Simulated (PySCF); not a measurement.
An unknown is described by computed data only.

Elements present: C, H and O. Monoisotopic mass: 85.0295 u (electron mass counted); charge -1.

| Item | Value |
| --- | --- |
| 1H NMR | chemical shifts (computed TMS as zero) by class: 6.00 (1 H), 5.39 (1 H), 2.91 (3 H) ppm [GIAO KT2/pcSseg-2] |
| Rotational structure | rotational constants A, B, C: 8.046, 2.553, 1.964 GHz [PBE0-D3(BJ)/def2-SVP] |
| NMR, other nuclei | isotropic shieldings of nuclei other than C and H, by class: -31 (2 O) ppm [GIAO KT2/pcSseg-2] |
| Couplings | largest of the computed one-bond spin–spin couplings (means over like bonds): 13C–1H +151.5, 13C–1H +148.1, 13C–1H +132.2 (×3), 13C–13C +70.8, 13C–13C +57.2, 13C–13C +45.4, 17O–13C +29.4 (×2) Hz [B3LYP/pcJ-1, spin–dipole term left out] |
| XPS | C1s 285.4, C1s 285.9, C1s 286.3, C1s 287.8, O1s 530.6 (×2) eV [ΔSCF SCAN, pcX-2 on the ionised atom, pcseg-1 elsewhere, spin-free X2C] |
| 13C NMR | chemical shifts (computed TMS as zero) by class: 164.4 (1 C), 145.3 (1 C), 124.5 (1 C), 15.5 (1 C) ppm [GIAO KT2/pcSseg-2] |

Gas-phase values; electronic properties from PySCF, density fitting. Levels stand in brackets. Isolated species at its PBE0-D3(BJ)/def2-SVP geometry, gas phase. The geometry's basis has no diffuse functions, a weakness for an anion. No diffuse functions stand in pcJ-1 and pcSseg-2, which bears on an anion's orbital energies. NMR classes are plain means over equivalent atoms (diastereotopic ones count apart unless rotation or inversion swaps them), as if these changed places fast.

Question: Which formula fits the mass and the elements?

Answer: C4H5O2 (calculated 85.0295). No other formula that holds each of these elements comes within 0.0003 u with a fitting electron parity and a possible valence count.

Question: Propose a structure and show how it fits.

Answer: Numbering: `[CH3:1]/[CH:2]=[CH:3]\[C:4](=[O:5])[O-:6]`. 4 carbons fall into 4 classes; from least to most shielded: carboxylate carbon [C4] (164.4 ppm), alkene CH carbon [C3] (145.3 ppm), alkene CH carbon [C2] (124.5 ppm), allylic carbon [C1] (15.5 ppm). Hydrogen classes from least to most shielded: 1 H on an alkene CH carbon, C3 (6.00 ppm), 1 H on an alkene CH carbon, C2 (5.39 ppm), 3 H on an allylic carbon, C1 (2.91 ppm, a mean of values up to 6.4 ppm apart in this geometry). The other shieldings belong to: -31 ppm, carboxylate oxygen [O5/O6]. The couplings run between: +151.5 Hz, alkene CH carbon [C3] and its hydrogen; +148.1 Hz, alkene CH carbon [C2] and its hydrogen; +132.2 Hz, allylic carbon [C1] and its hydrogen (with 2 like pairs); +70.8 Hz, alkene CH carbon [C2] and alkene CH carbon [C3]; +57.2 Hz, alkene CH carbon [C3] and carboxylate carbon [C4]; +45.4 Hz, allylic carbon [C1] and alkene CH carbon [C2]; +29.4 Hz, carboxylate oxygen [O5] and carboxylate carbon [C4] (with 1 like pair). The core levels belong to: C1s 285.4 eV, alkene CH carbon [C3]; C1s 285.9 eV, alkene CH carbon [C2]; C1s 286.3 eV, allylic carbon [C1]; C1s 287.8 eV, carboxylate carbon [C4]; O1s 530.6 eV, carboxylate oxygen [O5/O6]. One atom of each topological class was ionised and stands for its class. By its constants the optimised geometry is an asymmetric top. Structure: `C/C=C\C(=O)[O-]`. Computed isomers that give other values at the same levels: `C=C(C)C(=O)[O-]` (rotational constant A: 5.385 GHz; this holds for the one conformer computed); `C=CCC(=O)[O-]` (rotational constant A: 8.559 GHz; this holds for the one conformer computed); `O=C([O-])C1CC1` (core binding energies: C1s 285.7, C1s 286.2 (×2), C1s 287.7, O1s 530.6, O1s 530.6 eV). The assignments are read from this structure; whether some other isomer fits the data as well wasn't checked.

The values belong to the conformer `[CH3:1]/[CH:2]=[CH:3]\[C:4](=[O:5])[O-:6]`: C2–C3–C4–O5 -175°.

Timing: 7 timed runs behind this (inputs of 11 atoms) needed 19 to 63 s of wall time each (median 52 s), on one thread of Arm Neoverse N1 (where recorded). Among them: B3LYP/pcJ-1 indirect spin-spin coupling, 19 s; KT2/pcSseg-2 NMR shielding, 51 s; PBE0-D3(BJ)/def2-SVP geometry optimisation (3 runs), 52 to 59 s each. Each time covers all that its run computed. Some hosts were shared with other jobs, which can slow a run.
